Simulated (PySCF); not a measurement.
# SiH3F (SMILES F[SiH3]) at 6 levels

Wanted: a comparison of 6 runs (HF/3-21G, B3LYP/6-31G, B3LYP/6-31G*, CAM-B3LYP/6-31+G*, MP2/def2-TZVP) of SiH3F. 

The results are computed with PySCF 2.14.0.

**1. Starting point**

The species is SiH3F (5 atoms), meant as a singlet with charge 0. SMILES: `F[SiH3]`. The shape is that of a PBE0-D4/def2-TZVP optimisation.

Bond lengths: F1–Si2 1.600 Å, Si2–H3 1.482 Å, Si2–H4 1.482 Å, Si2–H5 1.482 Å. Angles: F1–Si2–H3 108.3°, F1–Si2–H4 108.3°, F1–Si2–H5 108.3°, H3–Si2–H4 110.6°, H3–Si2–H5 110.6°, H4–Si2–H5 110.6°.

**2. Energy and gradient at HF/3-21G (run 1)**

The input, calc.py:

```python
# F[SiH3]
import pyscf.grad
from pyscf import gto

mol = gto.Mole()
mol.atom = '''
F   -1.274600   0.162800   0.858000
Si   0.043300  -0.019300  -0.030700
H   -0.367800  -0.192600  -1.443700
H    0.768600  -1.217900   0.451600
H    0.880500   1.193400   0.123400
'''
mol.basis = '3-21g'
mol.charge = 0
mol.verbose = 4
mol.max_memory = 1860
mol.build()

mf = mol.RHF()
mf.conv_tol = 1e-10
mf.kernel()
if not mf.converged:
    mf = mf.newton().run(mf.mo_coeff, mf.mo_occ)

energy = mf.e_tot
print('E = %.10f Eh' % energy)
grad = mf.Gradients().kernel()
dip = mf.dip_moment()
pop, q = mf.mulliken_pop()
```

Run with:

```bash
$ OMP_NUM_THREADS=1 python calc.py
```

Output:

```text
PySCF version 2.14.0

[... 57 lines left out ...]
converged SCF energy = -388.072906568333
[... 12 lines left out ...]
Dipole moment(X, Y, Z, Debye):  1.51854, -0.20964, -1.02368
[... 34 lines left out ...]
charge of    4H =     -0.23711
```

It took 1.3 s on 1 thread of Intel Xeon at 2.70GHz, shared host; peak memory 0.12 GiB.

**3. Energy and forces at B3LYP/6-31G (run 2)**

The input, job.py:

```python
import pyscf.grad
from pyscf import gto, dft

mol = gto.M(
    atom='''
F     -1.274600     0.162800     0.858000
Si     0.043300    -0.019300    -0.030700
H     -0.367800    -0.192600    -1.443700
H      0.768600    -1.217900     0.451600
H      0.880500     1.193400     0.123400
''',
    verbose=4,
    basis='6-31g',
    max_memory=1860,
)

mf = dft.RKS(mol)
mf.xc = 'b3lyp'
mf.grids.level = 5
mf.conv_tol = 1e-10
mf.kernel()
if not mf.converged:
    mf = mf.newton().run(mf.mo_coeff, mf.mo_occ)

etot = mf.e_tot
print('Final energy', etot)
grad = mf.Gradients().kernel()
mf.analyze()
```

Run with:

```bash
$ OMP_NUM_THREADS=1 python job.py
```

Output:

```text
PySCF version 2.14.0

[... 69 lines left out ...]
converged SCF energy = -391.106898941459
[... 19 lines left out ...]
DFT Exchange-Correlation Energy =      -32.569653041326816
[... 8 lines left out ...]
MO #7   energy= -1.1804552393299   occ= 2
[... 6 lines left out ...]
MO #14  energy= 0.000812064227157405 occ= 0
[... 6 lines left out ...]
MO #21  energy= 0.326142578555558  occ= 0
[... 6 lines left out ...]
MO #28  energy= 1.74879969305673   occ= 0
[... 36 lines left out ...]
Dipole moment(X, Y, Z, Debye):  1.65444, -0.22846, -1.11536
```

Wall time 6 s (1 thread of Intel Xeon at 2.70GHz, shared host); peak memory 0.35 GiB.

Run 3 isn't shown in full; the table further down has it.

**4. Energy and gradient at B3LYP/6-31G(d) (Cartesian functions) (run 4)**

The input, run.py:

```python
# F[SiH3]
import pyscf.grad
from pyscf import gto, dft

mol = gto.Mole()
mol.atom = '''
F     -2.408645     0.307647     1.621385
Si     0.081825    -0.036472    -0.058015
H     -0.695041    -0.363961    -2.728198
H      1.452443    -2.301497     0.853400
H      1.663904     2.255199     0.233192
'''
mol.unit = 'bohr'
mol.spin = 0
mol.charge = 0
mol.basis = '6-31g*'
mol.verbose = 4
mol.cart = True
mol.max_memory = 1860
mol.build()

mf = dft.RKS(mol)
mf.xc = 'b3lyp'
mf.conv_tol = 1e-10
mf.grids.level = 5
mf.kernel()
if not mf.converged:
    mf = mf.newton().run(mf.mo_coeff, mf.mo_occ)

energy = mf.e_tot
print(f'total energy: {energy:.8f} hartree')
grad = mf.Gradients().kernel()
mf.analyze()
```

Run with:

```bash
$ OMP_NUM_THREADS=1 python run.py
```

Output:

```text
PySCF version 2.14.0

[... 85 lines left out ...]
Total Energy =                        -391.180295121168569
[... 10 lines left out ...]
MO #4   energy= -3.67824266444667  occ= 2
[... 8 lines left out ...]
MO #13  energy= -0.34435550692575  occ= 2
[... 8 lines left out ...]
MO #22  energy= 0.582187982192831  occ= 0
[... 8 lines left out ...]
MO #31  energy= 1.29399815041695   occ= 0
[... 8 lines left out ...]
MO #40  energy= 4.04098302818684   occ= 0
[... 48 lines left out ...]
Dipole moment(X, Y, Z, Debye):  1.05926, -0.14621, -0.71401
```

It took 8.4 s on 1 thread of Intel Xeon at 2.70GHz, shared host; peak memory 0.44 GiB.

Run 5 isn't shown in full; the table further down has it.

**5. Energy and gradient at MP2/def2-TZVP (run 6)**

The input, run.py:

```python
from pyscf import gto, scf, mp

mol = gto.M(
    atom=[
    ('F', (-1.274600, 0.162800, 0.858000)),
    ('Si', (0.043300, -0.019300, -0.030700)),
    ('H', (-0.367800, -0.192600, -1.443700)),
    ('H', (0.768600, -1.217900, 0.451600)),
    ('H', (0.880500, 1.193400, 0.123400)),
],
    basis='def2-tzvp',
    charge=0,
    max_memory=1860,
    verbose=4,
    spin=0,
)

mf = scf.RHF(mol)
mf.conv_tol = 1e-10
mf.kernel()
if not mf.converged:
    mf = mf.newton().run(mf.mo_coeff, mf.mo_occ)

pt = mp.MP2(mf, frozen=6).run()
etot = pt.e_tot
print(f'total energy: {etot:.8f} hartree')
grad = pt.nuc_grad_method().kernel()
mf.analyze()
```

Run with:

```bash
$ OMP_NUM_THREADS=1 python run.py
```

Output:

```text
PySCF version 2.14.0

[... 89 lines left out ...]
MO #6   energy= -4.26714334173793  occ= 2
[... 15 lines left out ...]
MO #22  energy= 0.374992095473151  occ= 0
[... 15 lines left out ...]
MO #38  energy= 1.19736391681231   occ= 0
[... 15 lines left out ...]
MO #54  energy= 2.32436196450692   occ= 0
[... 15 lines left out ...]
MO #70  energy= 6.68509262271345   occ= 0
[... 15 lines left out ...]
MO #86  energy= 58.6586464002401   occ= 0
[... 94 lines left out ...]
Dipole moment(X, Y, Z, Debye):  1.17981, -0.16286, -0.79530
```

Run time: 13 s. Hardware: 1 thread of Intel Xeon at 2.70GHz, shared host; peak memory 0.8 GiB.

**6. Overview of the runs**

```
run                                    level  integration grid  Cartesian functions  energy (Eh)  dipole moment (D) of the reference  HOMO energy (eV)  LUMO energy (eV)  wall time
  1                                 HF/3-21G                 –                   no  -388.072907                                1.84            -13.26              4.09      1.3 s
  2                              B3LYP/6-31G                 5                   no  -391.106899                                2.01             -9.46              0.02        6 s
  3       B3LYP/6-31G* (spherical functions)                 5                   no  -391.177375                                1.28             -9.37              0.13      7.2 s
  4       B3LYP/6-31G* (Cartesian functions)                 5                  yes  -391.180295                                1.29             -9.37              0.08      8.4 s
  5  CAM-B3LYP/6-31+G* (spherical functions)                 5                   no  -391.148203                                1.56            -11.29              0.44       13 s
  6                            MP2/def2-TZVP                 –                   no  -390.604138                                1.43            -13.37              2.91       13 s
```

**7. Summary of results**

```
                                          quantity          value
                               run 6: total energy  -390.60414 Eh
       run 6: dipole moment (Hartree–Fock density)         1.43 D
        run 6: HOMO energy (Hartree–Fock orbitals)      -13.37 eV
        run 6: LUMO energy (Hartree–Fock orbitals)        2.91 eV
      run 6: HOMO–LUMO gap (Hartree–Fock orbitals)       16.28 eV
run 6: correlation energy (6 core orbitals frozen)     -372.6 mEh
                   run 6: largest force on an atom     0.246 eV/Å
```

Over runs 1, 2, 3, 4, 5 the dipole moment (its size) runs from 1.28 D (B3LYP/6-31G*) to 2.01 D (B3LYP/6-31G). Over runs 1, 2, 3, 4, 5 the HOMO–LUMO gap runs from 9.45 eV (B3LYP/6-31G*) to 17.36 eV (HF/3-21G). The two ends differ in method and basis. Totals of different functionals can't be ranked against each other. All runs together took 49 s, the longest 13 s.
